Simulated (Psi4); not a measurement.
**CCSD(T)/CBS (density fitting, extrapolation ccsd(t)/cc-pv[dt]z) run of BH3 (SMILES [H]B([H])[H])**

What is the vertical ionisation energy of BH3 at CCSD(T)/CBS (density fitting, extrapolation ccsd(t)/cc-pv[dt]z)? 

The calculation is run with Psi4 1.11.

6 further runs of the same task are left out: 2 that didn't finish, 4 set aside as unsound or not needed.

## Step 1: The system as given

BH3: 4 atoms, total charge 0, spin state singlet. SMILES: `[H]B([H])[H]`. Geometry: relaxed at GFN2-xTB.

Bond lengths: B1–H2 1.164 Å, B1–H3 1.165 Å, B1–H4 1.165 Å. Angles: H2–B1–H3 120.0°, H2–B1–H4 120.0°, H3–B1–H4 120.0°.

## Step 2: The energy at CCSD(T)/CBS (density fitting, extrapolation ccsd(t)/cc-pv[dt]z)

calc.in

```
memory 1600 MB

molecule molecule1 {
  0 1
  B
  H 1 1.164325
  H 1 1.164506 2 119.99004
  H 1 1.16484 2 119.99968 3 -179.68184
}

set {
  scf_type    disk_df
  freeze_core true
}

E, wfn = energy("ccsd(t)/cc-pv[dt]z", return_wfn=True)
```

The run is started by

```
$ psi4 -n 1 calc.in calc.out
```

calc.out:

```text
[...]
  Running in c1 symmetry.
[...]
  Nuclear repulsion =    7.603081197506818
[...]
  Multiplicity = 1
[...]
  Nalpha       = 4
  Nbeta        = 4
[...]
    Number of basis functions: 72
[...]
   @DF-RHF iter   1:   -26.39174758020572   -7.07554e-01   1.27911e-03 ADIIS/DIIS
[...]
      * MP2 total energy                      =  -26.512784614748576
[...]
      * CCSD total energy                     =  -26.534253577803174
[...]
      * CCSD(T) total energy                  =  -26.536727465851506
[...]
   @DF-RHF iter   7:   -26.38907410738524   -8.68283e-12   6.50804e-09 DIIS
[...]
    Orbital Energies [Eh]
    ---------------------
    Doubly Occupied:
       1A     -7.612263     2A     -0.710472     3A     -0.500658
       4A     -0.500609
[...]
  @DF-RHF Final Energy:   -26.38907410738524
   => Energetics <=
    Nuclear Repulsion Energy =              7.6030811975068175
    One-Electron Energy =                 -49.3363071176893300
    Two-Electron Energy =                  15.3441518127972678
    Total Energy =                        -26.3890741073852446
[...]
 Multipole Moments:
 ------------------------------------------------------------------------------------
     Multipole            Electronic (a.u.)      Nuclear  (a.u.)        Total (a.u.)
 ------------------------------------------------------------------------------------
 L = 1.  Multiply by 2.5417464519 to convert [e a0] to [Debye]
 Dipole X            :          0.0063848           -0.0045036            0.0018811
 Dipole Y            :          0.0002885           -0.0001413            0.0001472
 Dipole Z            :          0.0003042           -0.0001343            0.0001699
 Magnitude           :                                                    0.0018945
[...]
      * MP2 total energy                      =  -26.480692233276955
[...]
      * CCSD total energy                     =  -26.504468643184367
[...]
      * CCSD(T) total energy                  =  -26.505924436369700
[...]
```

It took 13 s on 1 thread of Intel Xeon Platinum 8259CL at 2.50GHz (Skylake/Cascade Lake), shared host; peak memory 0.53 GiB.

## Step 3: The doublet cation

input.in

```
memory 1.6 GB

molecule molecule1 {
  1 2
  B
  H 1 1.164325
  H 1 1.164506 2 119.99004
  H 1 1.16484 2 119.99968 3 -179.68184
  units angstrom
}

set {
  reference   uhf
  scf_type    disk_df
  freeze_core true
}

energy('ccsd(t)/cc-pv[dt]z')
print_variables()
```

The run is started by

```
$ psi4 -i input.in -o input.out -n 1
```

input.out:

```text
[...]
  Running in c1 symmetry.
[...]
  Nuclear repulsion =    7.603081197506818
[...]
  Multiplicity = 2
[...]
  Nalpha       = 4
  Nbeta        = 3
[...]
    Number of basis functions: 72
[...]
   @DF-UHF iter   1:   -25.89206207394206   -2.07869e-01   2.81648e-03 DIIS/ADIIS
[...]
      * MP2 total energy                      =  -26.021765104936129
[...]
      * CCSD total energy                     =  -26.042629965671562
[...]
      * CCSD(T) total energy                     =  -26.044653529352129
[...]
   @DF-UHF iter  20:   -25.92913344949086   -2.23821e-13   1.12574e-09 DIIS
[...]
   @S^2 Observed:                7.645161226E-01
[...]
    Orbital Energies [Eh]
    ---------------------
    Alpha Occupied:
       1A     -8.009174     2A     -1.142149     3A     -0.939506
       4A     -0.849840
    Alpha Virtual:
       5A     -0.234180     6A     -0.028153     7A     -0.009551
       8A      0.008296     9A      0.091291    10A      0.126315
      11A      0.198659    12A      0.208079    13A      0.449107
      14A      0.478900    15A      0.487329    16A      0.534660
      17A      0.546190    18A      0.924223    19A      1.053667
      20A      1.062942    21A      1.212097    22A      1.412027
      23A      1.585194    24A      1.633818    25A      1.940038
[...]
  @DF-UHF Final Energy:   -25.92913344949086
   => Energetics <=
    Nuclear Repulsion Energy =              7.6030811975068175
    One-Electron Energy =                 -46.3182477086530753
    Two-Electron Energy =                  12.7860330616553970
    Total Energy =                        -25.9291334494908625
  UHF NO Occupations:
  HONO-2 :    2  A 1.9985208
  HONO-1 :    3  A 1.9942038
[...]
 Multipole Moments:
 ------------------------------------------------------------------------------------
     Multipole            Electronic (a.u.)      Nuclear  (a.u.)        Total (a.u.)
 ------------------------------------------------------------------------------------
 L = 1.  Multiply by 2.5417464519 to convert [e a0] to [Debye]
 Dipole X            :          0.0033474           -0.0045036           -0.0011562
 Dipole Y            :         -0.4416746           -0.0001413           -0.4418159
 Dipole Z            :         -0.2553959           -0.0001343           -0.2555302
 Magnitude           :                                                    0.5103904
[...]
      * MP2 total energy                      =  -25.995529700539826
[...]
      * CCSD total energy                     =  -26.017751582784779
[...]
      * CCSD(T) total energy                     =  -26.019108504738206
[...]
```

Wall time 25 s (1 thread of Intel Xeon Platinum 8259CL at 2.50GHz (Skylake/Cascade Lake), shared host); peak memory 0.56 GiB.

## Step 4: What came out

Level: CCSD(T)/CBS (density fitting, extrapolation ccsd(t)/cc-pv[dt]z).

```
                                          quantity         value
                         singlet BH3: total energy  -26.54535 Eh
                   singlet BH3: correlation energy    -146.0 mEh
                      doublet cation: total energy  -26.05127 Eh
                doublet cation: correlation energy    -112.3 mEh
 doublet cation: ⟨S²⟩ of the reference determinant         0.765
vertical ionisation energy (to the doublet cation)     13.445 eV
```

The vertical ionisation energy comes to 13.44 eV (310 kcal/mol).
